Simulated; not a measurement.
Relaxation of CH₄OS₂ (8 atoms, charge 0, multiplicity 1), to a largest force component of 0.015 eV/Å in at most 40 steps.

Computed with RKS B3LYP-D4/6-31G*.

```xyz
8
Properties=species:S:1:pos:R:3
C -0.427 1.147 -0.520
S 0.251 0.726 1.131
S 1.395 -0.882 0.757
O 0.416 -2.210 0.970
H 0.383 1.186 -1.240
H -0.890 2.123 -0.420
H -1.170 0.411 -0.809
H 0.043 -2.501 0.131
```

Task: Where does it end, and by what steps?

Result: The forces met the threshold. After 5 steps the energy has fallen by 0.057 eV; H5 moved furthest, 0.08 Å.

| step | energy less start (eV) | largest force component (eV/Å) | accepted |
| --- | --- | --- | --- |
| 0 | 0.0000 | 0.844 | yes |
| 1 | -0.0288 | 0.726 | yes |
| 2 | -0.0281 | 1.185 | no |
| 3 | -0.0548 | 0.160 | yes |
| 4 | -0.0563 | 0.062 | yes |
| 5 | -0.0566 | 0.013 | yes |

```xyz
8
Properties=species:S:1:pos:R:3
C -0.418 1.143 -0.521
S 0.306 0.761 1.125
S 1.430 -0.926 0.799
O 0.386 -2.251 0.990
H 0.366 1.255 -1.272
H -0.953 2.091 -0.410
H -1.127 0.370 -0.823
H 0.010 -2.443 0.112
```

Whether the end is a true minimum wasn't checked by a vibrational analysis.

Run time: 14 s on 1 thread of Intel(R) Xeon(R) 6975P-C (Granite Rapids), with other jobs on the host, peak memory 0.17 GiB.
